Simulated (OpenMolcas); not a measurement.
**triplet BH3O, step by step**

Wanted: the energy (UHF/STO-3G), then the energy (CASSCF(2,2)/STO-3G), then a single-point energy (CASPT2(2,2)/STO-3G), then a single-point energy (SC-NEVPT2(2,2)/STO-3G), then the energy (MRCI(2,2)/STO-3G) of triplet BH3O. 

The results are computed with OpenMolcas 26.06.

2 further runs of the same task are left out: 2 set aside as unsound or not needed.

### 1 The system as given

BH3O has 5 atoms, charge 0, and is taken as a triplet. As SMILES of the parent species, `[H]B([H])O`. Geometry: relaxed at GFN2-xTB. That shape belongs to the parent species and isn't relaxed for this state.

Bond lengths: B1–O4 1.325 Å, B1–H2 1.172 Å, B1–H3 1.182 Å, O4–H5 0.958 Å. Angles: B1–O4–H5 117.9°, H2–B1–O4 115.8°, H3–B1–O4 122.8°, H2–B1–H3 121.4°.

### 2 A single-point energy at UHF/STO-3G (run 1)

step1.input reads:

```
* BH3O Hartree-Fock

&GATEWAY
 BasLib = $CurrDir
 Coord
 5
 bohr
 B      0.51205909     0.57160436    -0.20503528
 H      2.65232510     0.73706878    -0.74759455
 H     -0.81808134     2.36472768    -0.15250090
 O     -0.30126014    -1.73609139     0.32973831
 H     -2.04506161    -1.93730943     0.77539242
 Basis = STO-3G
 Group = NoSym

&SEWARD

&SCF
 UHF
 Spin = 3
 Scramble = 0.25
 PrOrbitals = 1 1
```

The basis set STO-3G is read from a file made from the Basis Set Exchange's data (not shown).

Run with:

```console
$ export MOLCAS_MEM=1860
$ pymolcas step1.input > step1.log
```

What it wrote, cut to the lines that bear on the results:

```text
--- Start Module: gateway ---
[...]
--- Stop Module: gateway /rc=_RC_ALL_IS_WELL_ ---
--- Start Module: seward ---
[...]
      Basis functions           13
--- Stop Module: seward /rc=_RC_ALL_IS_WELL_ ---
[...]
--- Start Module: scf ---
[...]
       Convergence after  29 Iterations
[...]
::    Total SCF energy                                -99.7227690426
[...]
      Total spin, S                                     1.0054168329
[...]
      Total electronic charge=   16.000000
      Total            charge=   -0.000000
[...]
      Dipole Moment (debye):
      Origin of the operator (angstrom)=    0.0107   -0.3578    0.0510
                   X= -3.2138E+00               Y= -3.6404E+00               Z=  1.3027E+00           Total=  5.0277E+00
      Quadrupole Moment (debye*angstrom):
[...]
--- Stop Module: scf /rc=_RC_ALL_IS_WELL_ ---
[...]
```

Wall time 3.3 s (1 thread of AMD EPYC 7R43 (Zen 3), shared host); peak memory 0.37 GiB.

### 3 A single-point energy at CASSCF(2,2)/STO-3G (run 2)

step2.input reads:

```
* BH3O CASSCF

&gateway
  baslib=$CurrDir
  coord
  5
  bohr
  B      0.51205909     0.57160436    -0.20503528
  H      2.65232510     0.73706878    -0.74759455
  H     -0.81808134     2.36472768    -0.15250090
  O     -0.30126014    -1.73609139     0.32973831
  H     -2.04506161    -1.93730943     0.77539242
  basis=STO-3G
  group=NoSym

&seward

&rasscf
  fileorb=$CurrDir/step1.UnaOrb
  spin=3
  nactel=2 0 0
  inactive=7
  ras2=2
  orblisting=Nothing
```

The basis set STO-3G is read from a file made from the Basis Set Exchange's data (not shown).

Run with:

```console
$ export MOLCAS_MEM=1860
$ pymolcas step2.input > step2.log
```

What it wrote, cut to the lines that bear on the results:

```text
--- Start Module: gateway ---
[...]
--- Stop Module: gateway /rc=_RC_ALL_IS_WELL_ ---
--- Start Module: seward ---
[...]
      Basis functions           13
--- Stop Module: seward /rc=_RC_ALL_IS_WELL_ ---
[...]
--- Start Module: rasscf ---
[...]
      Number of active orbitals                  2
[...]
      Spin quantum number                      1.0
[...]
      Active orbitals                            2
[...]
      Number of CSFs                             1
[...]
      Number of root(s) required                 1
[...]
      Convergence after  7 iterations
[...]
      printout of CI-coefficients larger than  0.05 for root  1
      energy=     -99.717664
      conf/sym  11     Coeff  Weight
             1  uu   1.00000 1.00000
      Natural orbitals and occupation numbers for root  1
      sym 1:   1.000000   1.000000
      ************************************************************************************************************************
      *                                                    Final results                                                     *
[...]
::    RASSCF root number  1 Total energy:    -99.71766379
[...]
      Total electronic charge=   16.000000
      Total            charge=   -0.000000
[...]
      Dipole Moment (debye):
      Origin of the operator (angstrom)=    0.0107   -0.3578    0.0510
                   X= -3.2202E+00               Y= -3.6520E+00               Z=  1.3054E+00           Total=  5.0409E+00
      Quadrupole Moment (debye*angstrom):
[...]
--- Stop Module: rasscf /rc=_RC_ALL_IS_WELL_ ---
[...]
```

Run time: 2.6 s. Hardware: 1 thread of AMD EPYC 7R43 (Zen 3), shared host; peak memory 0.37 GiB.

### 4 A single-point energy at CASPT2(2,2)/STO-3G (run 3)

step3.inp reads:

```
* BH3O CASPT2

&GATEWAY
 BasLib=$CurrDir
 Coord
 5
 bohr
 B      0.51205909     0.57160436    -0.20503528
 H      2.65232510     0.73706878    -0.74759455
 H     -0.81808134     2.36472768    -0.15250090
 O     -0.30126014    -1.73609139     0.32973831
 H     -2.04506161    -1.93730943     0.77539242
 Basis=STO-3G
 Group=NoSym

&SEWARD

&RASSCF
 FileOrb=$CurrDir/step2.RasOrb
 Spin=3
 Nactel=2 0 0
 Inactive=7
 Ras2=2
 OrbListing=Nothing

&CASPT2
 Imaginary=0.1
 Frozen=2
```

The basis set STO-3G is read from a file made from the Basis Set Exchange's data (not shown).

Run with:

```console
$ export MOLCAS_MEM=1860
$ pymolcas step3.inp > step3.log
```

What it wrote, cut to the lines that bear on the results:

```text
--- Start Module: gateway ---
[...]
--- Stop Module: gateway /rc=_RC_ALL_IS_WELL_ ---
[...]
      Basis functions           13
[...]
--- Start Module: rasscf ---
[...]
      Number of active orbitals                  2
[...]
      Spin quantum number                      1.0
[...]
      Active orbitals                            2
[...]
      Number of CSFs                             1
[...]
      Number of root(s) required                 1
[...]
      Convergence after  4 iterations
[...]
      printout of CI-coefficients larger than  0.05 for root  1
      energy=     -99.717664
      conf/sym  11     Coeff  Weight
             1  uu   1.00000 1.00000
      Natural orbitals and occupation numbers for root  1
      sym 1:   1.000000   1.000000
      ************************************************************************************************************************
      *                                                    Final results                                                     *
[...]
::    RASSCF root number  1 Total energy:    -99.71766380
[...]
      Total electronic charge=   16.000000
      Total            charge=   -0.000000
[...]
      Dipole Moment (debye):
      Origin of the operator (angstrom)=    0.0107   -0.3578    0.0510
                   X= -3.2202E+00               Y= -3.6522E+00               Z=  1.3054E+00           Total=  5.0410E+00
      Quadrupole Moment (debye*angstrom):
[...]
--- Stop Module: rasscf /rc=_RC_ALL_IS_WELL_ ---
--- Start Module: caspt2 ---
[...]
 ###    WARNING: User changed nr of frozen orbitals.                         ###
 ###############################################################################
[...]
      E2 (Variational):          -0.0525135356
      Total energy:             -99.7701773356
[...]
      Reference weight:           0.97993
[...]
::    CASPT2 Root  1     Total energy:    -99.77017734
[...]
--- Stop Module: caspt2 /rc=_RC_ALL_IS_WELL_ ---
[...]
```

Wall time 2.7 s (1 thread of AMD EPYC 7R43 (Zen 3), shared host); peak memory 0.37 GiB.

(Part 1 of 2 ends here.)
